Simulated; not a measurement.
C3H8FN (`CN(C)CF`), 13 atoms. Charge 0, multiplicity 1. All runs use 4 threads of an Arm Neoverse V2 on a shared host. Correlated methods freeze the cores.

Q: How many basis functions does each run have, and how long does it take? RHF-MP2/def2-QZVPP energy; RKS PBE0-D4/def2-TZVP frequencies; RKS PBE0-D4/def2-QZVPP energy; direct RPA on PBE orbitals/def2-TZVPP energy; RKS B2PLYP (frozen core)/def2-TZVPP energy; RKS PBE0-D4/def2-SVP energy; RKS ωB97M-V/def2-TZVPP energy and forces; RHF-CCSD(T)/def2-TZVPP energy; RKS PBE0-D4/def2-TZVP relaxation (6 steps); RKS B97M-V/def2-TZVPP energy; RKS ωB97M-V/def2-QZVPP energy; RKS PBE0-D4/def2-TZVPP energy. (Best estimate.)

A: the program gave: Other jobs shared the machine, so times are rough.

```csv
level,job,functions,wall time,peak host memory (GiB)
RKS PBE0-D4/def2-SVP,energy,110,0.9 s,0.57
RKS PBE0-D4/def2-TZVPP,energy,267,2.2 s,0.59
RKS B2PLYP (frozen core)/def2-TZVPP,energy,267,4.5 s,0.75
direct RPA on PBE orbitals/def2-TZVPP,energy,267,4.7 s,0.73
RKS PBE0-D4/def2-QZVPP,energy,525,6.5 s,1.8
RKS B97M-V/def2-TZVPP,energy,267,8 s,0.41
RKS ωB97M-V/def2-TZVPP,energy and forces,267,9 s,0.94
RKS ωB97M-V/def2-QZVPP,energy,525,15 s,2.2
RKS PBE0-D4/def2-TZVP,relaxation (6 steps),203,17 s,0.48
RHF-MP2/def2-QZVPP,energy,525,22 s,4
RKS PBE0-D4/def2-TZVP,frequencies,203,2.2 min,0.57
RHF-CCSD(T)/def2-TZVPP,energy,267,3 min,7.4
```
